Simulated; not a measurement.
The same path of BH4N + H2 (8 atoms, charge 0, multiplicity 1) was run twice with different band settings. Lost on the way: H7–H8. Made: B1–H7, N2–H8.

All numbers below come from RKS B3LYP-D4/6-31G* in the program.

Relaxed end points:

```xyz
8
Properties=species:S:1:pos:R:3
B 0.101 -0.785 0.238
N 0.034 -0.260 1.528
H -0.830 -0.164 2.047
H 0.845 0.054 2.045
H 1.168 -0.866 -0.300
H -0.910 -1.136 -0.298
H -0.422 3.225 1.090
H -0.325 2.488 1.050
```

```xyz
8
Properties=species:S:1:pos:R:3
B 0.070 0.262 0.076
N -0.149 0.374 1.726
H -0.436 -0.522 2.121
H 0.712 0.658 2.194
H 0.946 -0.565 -0.058
H -1.007 -0.091 -0.350
H 0.392 1.379 -0.264
H -0.868 1.060 1.956
```

Common settings: climbing image yes; spring 5.0 eV/Å²; optimiser quadratic models (default); start path through a guess of the saddle point; force threshold 0.03 eV/Å; iteration limit 60; end points relaxed.

| run | movable images |
| --- | --- |
| 1 | 7 |
| 2 | 2 |

Q: What does each run give, and how far can it be trusted?

A: Run 1: converged after 15 iterations, highest image 1.867 eV above the first end. Neighbouring images differ by up to 1.4 eV, so the band resolves the path poorly. A vibrational analysis at the climbing image gives one clearly imaginary mode, 1460i cm⁻¹: a first-order saddle point.
Run 2: converged after 53 iterations, highest image 1.867 eV above the first end. Neighbouring images differ by up to 1.9 eV, so the band resolves the path poorly. Another band between the same ends (7 images) ends at a top of the same energy, where a vibrational analysis finds 1 clearly imaginary mode. So few images can step over the top or miss a turn of the path.
The orbitals stay closed-shell, which can raise the energy where a bond breaks towards radicals; this wasn't checked here.

Wall times: B3LYP-D4/6-31G* relaxation (2 runs, 8 atoms), 11 to 19 s each; B3LYP-D4/6-31G* vibrational analysis, 35 s; B3LYP-D4/6-31G* path search (2 runs, 8 atoms), 1.7 min each. They ran on one thread of Arm Neoverse V1. Launch command: `dft run input.yaml --threads 1 --pin off --max-ram 2048MiB --backend cpu --events-out ev --progress --plain --runs-dir out`. Each time covers all that its run computed. The hosts were shared, and the program was a development build.
